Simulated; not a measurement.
Results of PBE-D3(BJ) (PAW) for 2H MoTe2.

Problem. Estimate the interlayer binding energy, layer repeat distance and gap between the layers that the calculation returns.

Solution. 
- interlayer binding energy = 38.1 meV/Å²
- layer repeat distance = 6.848 Å
- gap between the layers = 3.214 Å

In the relaxed PBE-D3(BJ) structure a distance lies near a switch of the dispersion term, which can move the cell. Spin–orbit coupling is not included.

Static lattice: no zero-point or thermal effects.

Cost on a shared machine: roughly 5 core-minutes.
